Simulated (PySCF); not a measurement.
These are PBE-D3(BJ)/def2-TZVP // r2SCAN-D4/def2-TZVP (PySCF 2.14.0) values and carry that method's errors. Isolated molecules, 0 K electronic values unless said otherwise. One relaxed conformer stands for a flexible species; it need not be the lowest. Delta-SCF ions had no search for a lower state. 

Reference species (SMILES): `CN` (neutral, multiplicity 1).

```yaml
vertical ionisation energy (Delta-SCF): 9.50 eV
HOMO: -5.30 eV
HOMO–LUMO gap: 5.65 eV
```

Changed species: `NCN` (2 of 4 NH2 replaced by H; the reference has 3 of 4 NH2 replaced by H).

### Question
What does the change do to the vertical ionisation energy (Delta-SCF), HOMO and HOMO–LUMO gap?

### Answer
the vertical ionisation energy (Delta-SCF) falls by 0.72 eV, to 8.78 eV; the HOMO increases by 0.03 eV, to -5.27 eV; the HOMO–LUMO gap drops by 0.03 eV, to 5.62 eV.
